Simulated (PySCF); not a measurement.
Method: σ from GIAO-PBE0/pcSseg-1, geometry from PBE0-D3(BJ)/def2-SVP, in PySCF 2.14.0 with density-fitted response routines (rapidly exchanging positions averaged, no solvent, no relativistic terms, one computed conformer).

δ = σ(ref) − σ, references computed at the same level: 1H, 13C vs TMS. Shifts are as computed. Against solution values, carbons near 30 ppm lie about +2 ppm off and those near 130 ppm about +5 ppm. Of 1211 compounds with measured shifts, 218 miss one by over three times the rms of a fit or turn the order of signals round; such compounds aren't used in these exercises. OH and NH positions are gas-phase values without hydrogen bonding to other molecules.

(1) Order these molecules by the shift of their most deshielded carbon-bound hydrogen, lowest δ first.
A. C/C=C/C(C)=O
B. C=C=CCOC
C. C#CC(C)(C)O
D. C=C(C=O)CC

(2) Order these molecules by the shift of their most shielded carbon-bound hydrogen, lowest δ first.
A. C=C(C=O)CC
B. C=C=CCOC
C. C/C=C/C(C)=O
D. C#CC(C)(C)O

(3) How many 13C and 1H signals does each give (equivalence by symmetry and fast rotation, but not about amide C–N or C=N bonds)? `C=C(C=O)CC`, `C/C=C/C(C)=O`, `C#CC(C)(C)O`, `C=C=CCOC`

Answers

(1) C (2.29 ppm, hydrogen on a terminal alkyne carbon), B (5.51 ppm, hydrogen on a terminal carbon of a cumulated C=C=C unit), A (6.61 ppm, hydrogen on a β carbon of a C=C–C=O unit), D (9.48 ppm, hydrogen on an aldehyde carbonyl carbon).

(2) A (1.07 ppm, hydrogen on a methyl carbon), D (1.41 ppm, hydrogen on a methyl carbon), C (2.00 ppm, hydrogen on an allylic methyl carbon), B (3.28 ppm, hydrogen on a methyl carbon bonded to O).

(3) C=C(C=O)CC: 5 C, 5 H; C/C=C/C(C)=O: 5 C, 4 H; C#CC(C)(C)O: 4 C, 3 H; C=C=CCOC: 5 C, 4 H.

Cost: 4 timed runs behind this (PBE0/pcSseg-1 NMR shielding; inputs of 14 atoms) needed 11 to 19 s of wall time each, on one thread of Arm Neoverse V1 or Arm Neoverse V2 (where recorded). Some hosts were shared with other jobs.
